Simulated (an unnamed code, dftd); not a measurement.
System: C3H3, charge 0, doublet. C3H3 (SMILES C#C[CH2], doublet).
B3LYP-D3(BJ)/def2-TZVP minimum from the unnamed code:
```xyz
6

C     -0.0011     0.0113     0.1144
C     -0.0126     0.1308     1.3291
C      0.0118    -0.1223    -1.2430
H     -0.0226     0.2347     2.3859
H      0.9454    -0.1572    -1.7878
H     -0.9114    -0.1960    -1.8016
```
Charge 0, spin multiplicity 2.

Quantity: enthalpy of formation at 298 K (by atomisation, with harmonic B3LYP-D3(BJ) thermal terms and the atoms' measured values of the G2/97 table; no spin-orbit terms), in kJ/mol. Radicals and triplets start from unrestricted determinants; spin-orbit coupling is neglected. Cores are frozen in correlated methods. Rows without X2C or -DK are non-relativistic. CBS(X,Y): correlation extrapolated as X^-3, Hartree-Fock from the larger set (Q,5: extrapolated as (X+1)exp(-9√X)). A bracket is a step between two methods taken in the basis named. Functionals run without relativity, which enters their misses. Double hybrids freeze cores in their MP2 part. 'core' is core correlation in cc-pwCVTZ, 'X2C' scalar relativity in cc-pVTZ-DK, both at CCSD(T). For partners of very few electrons the exact lower level stands in for a higher one. The UHF reference of C3H3 (C#C[CH2], doublet) is spin-contaminated (<S^2> up to 0.21 over the pure value in the sets run).

```
level                                                                            program  enthalpy of formation at 298 K (kJ/mol)  difference against the last row
------------------------------------------------------------------------  --------------  ---------------------------------------  -------------------------------
HF/aug-cc-pVDZ                                                                   unnamed                                   1040.7                            689.8
HF/aug-cc-pVQZ                                                                   unnamed                                    993.7                            642.8
HF/CBS(cc-pVQZ,cc-pV5Z)                                                          unnamed                                    992.7                            641.8
r2SCAN/def2-TZVPD                                                                unnamed                                    323.7                            -27.2
wB97X-V/def2-TZVPD                                                               unnamed                                    363.5                             12.6
B2GP-PLYP-D4/def2-TZVPD                                                  unnamed + dftd4                                    377.3                             26.4
MP2/cc-pVTZ                                                                      unnamed                                    405.8                             54.9
MP2/cc-pVQZ                                                                      unnamed                                    367.4                             16.5
CCSD/aug-cc-pVTZ                                                                 unnamed                                    461.7                            110.8
CCSD(T)/aug-cc-pVDZ                                                              unnamed                                    556.9                            206.0
CCSD(T)/aug-cc-pVTZ                                                              unnamed                                    417.8                             66.9
CCSDT(Q)/aug-cc-pVDZ                                                             unnamed                                    553.1                            202.2
CCSDT(Q)/cc-pVDZ                                                                 unnamed                                    560.6                            209.7
CCSD(T)/CBS(cc-pVQZ,cc-pV5Z) + [CCSDT(Q) - CCSD(T)]/cc-pVDZ + core + X2C         unnamed                                    350.9                              0.0
```
